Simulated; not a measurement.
Born–Oppenheimer molecular dynamics of H$_{2}$LiOSi (5 atoms, charge 1, multiplicity 1). It goes on from the last frame of an earlier run, with new velocities.

Level of theory: RKS PBE0/6-31G*.

```yaml
ensemble: NVE (Milne-controlled integrator)
time_step: 0.5 fs
steps_asked: 266
starting_velocities_drawn_for: 1000 K
seed: 390218
```

First frame:

```xyz
5
Properties=species:S:1:pos:R:3
Li -1.969 -0.322 1.708
O -0.682 -0.036 0.562
Si 0.514 0.044 -0.429
H 0.864 -0.953 -1.470
H 1.188 1.309 -0.342
```

(1) What does the run give?

(2) What happens to the structure?

(3) How do temperature and energy run in time?

Results:

(1) The run went to its last step.

```json
{"steps done": "266", "time covered": "133 fs", "mean temperature over the second half": "633 K", "spread of the potential energy over the second half": "17.3 meV per atom", "mean potential energy of the second half above the start": "28.4 meV per atom"}
```

The conserved energy stayed within 0.036 meV per atom of its start (net change -0.031 meV per atom), so the integration is sound. A run of 0.13 ps of so small a system gives no equilibrium averages. Limits of this set-up: the dipole of an ion depends on the origin.

(2) The same pairs are bonded in the first frame and the last. Pairs count as bonded within 1.25 times the sum of covalent radii (0.12 Å more for H–H). Another seed would give other details.

(3) 
| time (fs) | T (K) | potential energy less start (eV) | conserved less start (meV/atom) |
| --- | --- | --- | --- |
| 0.0 | 1000 | 0.000 | 0.00 |
| 4.0 | 367 | 0.245 | -0.03 |
| 8.0 | 413 | 0.228 | -0.03 |
| 12.0 | 506 | 0.192 | -0.03 |
| 16.0 | 1018 | -0.007 | -0.03 |
| 20.0 | 732 | 0.104 | -0.03 |
| 24.0 | 887 | 0.044 | -0.02 |
| 28.0 | 412 | 0.228 | -0.03 |
| 32.0 | 323 | 0.263 | -0.02 |
| 36.0 | 436 | 0.218 | -0.03 |
| 40.0 | 714 | 0.111 | -0.03 |
| 44.0 | 1010 | -0.004 | -0.02 |
| 48.0 | 537 | 0.179 | -0.03 |
| 52.0 | 496 | 0.195 | -0.03 |
| 56.0 | 108 | 0.346 | -0.03 |
| 60.0 | 521 | 0.186 | -0.03 |
| 64.0 | 688 | 0.121 | -0.03 |
| 68.0 | 866 | 0.052 | -0.04 |
| 72.0 | 684 | 0.123 | -0.03 |
| 76.0 | 221 | 0.302 | -0.03 |
| 80.0 | 466 | 0.207 | -0.03 |
| 84.0 | 503 | 0.192 | -0.03 |
| 88.0 | 913 | 0.034 | -0.03 |
| 92.0 | 625 | 0.145 | -0.03 |
| 96.0 | 761 | 0.093 | -0.03 |
| 100.0 | 447 | 0.214 | -0.03 |
| 104.0 | 352 | 0.251 | -0.03 |
| 108.0 | 644 | 0.138 | -0.03 |
| 112.0 | 980 | 0.008 | -0.03 |
| 116.0 | 1075 | -0.029 | -0.03 |
| 120.0 | 554 | 0.173 | -0.03 |
| 124.0 | 472 | 0.205 | -0.02 |
| 128.0 | 463 | 0.208 | -0.03 |
| 132.0 | 807 | 0.075 | -0.03 |

Time of the run: 2.8 min on 1 CPU thread of a shared host.
